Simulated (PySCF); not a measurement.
**Telling isomers of C$_{4}$H$_{7}$N apart by NMR**

Computational details: GIAO PBE0/pcSseg-1 shieldings, PBE0-D3(BJ)/def2-SVP structure, couplings computed with B3LYP/pcJ-1 (spin–dipole term left out of most H,H and C,H couplings), in PySCF 2.14 (one conformer, non-relativistic Hamiltonian, equivalent nuclei averaged, gas phase).

Referencing at the same level of theory: TMS for $^{1}$H (σ = 31.27 ppm) and $^{13}$C (σ = 184.41 ppm). Multiplet labels drop J under 1 Hz and among equivalent protons, and merge close values. Unscaled 3J(H,H) run several per cent high. Shifts are as computed. Against solution values, carbons near 30 ppm lie about +2 ppm off and those near 130 ppm about +5 ppm. Of 1211 compounds with measured shifts, 218 miss one by over three times the rms of a fit or turn the order of signals round; such compounds aren't used in these exercises. Across acyclic CH2–CH2 and CH–CH2 bonds, 3J(H,H) assumes equally populated rotamers. OH and NH positions are gas-phase values without hydrogen bonding to other molecules.

(1) Tabulate the signals of `C#C[C@@H](C)N`, `C#CCCN`, `C1=CCNC1` and their relative energies.

(2) What is the quickest way to tell C#C[C@@H](C)N from C#CCCN?

(3) What is the quickest way to tell C#C[C@@H](C)N from C1=CCNC1?

(4) What is the quickest way to tell C#CCCN from C1=CCNC1?

## Answers

(1) 
```tsv
SMILES	carbon types	δC	δH	E rel. (kcal/mol)
C#C[C@@H](C)N	1×C 2×CH 1×CH3	90.7, 75.8, 41.1, 25.6	3.94 (qd, 1H), 2.03 (d, 1H), 1.25 (d, 3H), 0.40 (br s, 2H)	27.7
C#CCCN	1×C 1×CH 2×CH2	86.8, 75.5, 43.8, 23.4	2.71 (t, 2H), 2.34 (td, 2H), 1.84 (t, 1H), 0.57 (br s, 2H)	26.5
C1=CCNC1	2×CH 2×CH2	139.2, 57.6	6.10 (m, 2H), 3.60 (m, 4H), 0.40 (br s, 1H)	0.0
```

Energies are electronic energies at PBE0/pcSseg-1 on these geometries, without zero-point or thermal terms, each for the one conformer computed, which needn't be the lowest.

(2) Both give the same number of carbon signals, but DEPT or the intensities differ. The first has a methyl carbon (CH3) at 25.6 ppm, the second an sp3 CH2 bonded to N at 43.8 ppm. Their most deshielded carbons lie at 90.7 and 86.8 ppm. In the proton spectra the most deshielded non-exchanging signals are 3.94 (qd, J = 7.1, 3.5 Hz, 1H) and 2.71 (t, J = 7.0 Hz, 2H).

(3) Count the carbon signals: 4 against 2. The first has an alkyne carbon (C) at 90.7 ppm, the second an alkene CH at 139.2 ppm. In the proton spectra the most deshielded non-exchanging signals are 3.94 (qd, J = 7.1, 3.5 Hz, 1H) and 6.10 (m, 2H).

(4) Count the carbon signals: 4 against 2. The first has an alkyne carbon (C) at 86.8 ppm, the second an alkene CH at 139.2 ppm. In the proton spectra the most deshielded non-exchanging signals are 2.71 (t, J = 7.0 Hz, 2H) and 6.10 (m, 2H).

Wall time of the runs with 12 atoms in the input: PBE0/pcSseg-1 NMR shielding (3 runs), 8.9 to 13 s each; B3LYP/pcJ-1 indirect spin-spin coupling (3 runs), 24 to 25 s each. They ran on one thread of Intel Xeon Platinum 8488C (where recorded). This isn't a like-for-like benchmark. Some hosts were shared with other jobs.
